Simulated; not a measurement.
Results of PBEsol-D3(BJ) (plane waves, PAW) for wurtzite ZnSe (metastable phase).

Run with plane-wave cutoff 520 eV, 12×12×6 k mesh (along the axes of the cell as run), Fermi–Dirac smearing 0.01 eV, scalar-relativistic PAW data made under PBE.

Shape and atoms are relaxed at each volume.

Pressure at four volumes; x = ln(V/21.670 Å³). One pressure is withheld.

| V (Å³/atom) | x | P (GPa) |
|---|---|---|
| 20.803 | -0.0408 | 3.13 |
| 21.670 | 0.0000 | 0.00 |
| 22.103 | 0.0198 | -1.33 |
| 22.537 | 0.0392 | ? |

Q: Pass a parabola P(x) through the three rows shown, estimate the bulk modulus and its pressure derivative near zero pressure, and predict the withheld pressure.

A: Slopes between the rows: (0.00 − (3.13))/(0.0000 − (-0.0408)) = -76.72 and (-1.33 − (0.00))/(0.0198 − (0.0000)) = -67.17 GPa. Their difference over the span 0.0606 is c = 9.55/0.0606 = 157.6 GPa, so P(x) = 3.13 + (-76.72)(x − (-0.0408)) + 157.6 (x − (-0.0408))(x − (0.0000)). At the middle row B = −dP/dx = −[-76.72 + 157.6 × 0.0408] = 70.3 GPa, and B′ = dB/dP = 2c/B = 4.5. At x = 0.0392 the parabola gives -2.51 GPa; the run gives -2.52 GPa. The Birch–Murnaghan fit to the energies at all volumes has B0 = 70.0 GPa and B′ = 4.5.

Note: the bulk modulus comes from volumes at which shape and atoms were relaxed.

The program is a first-principles code.
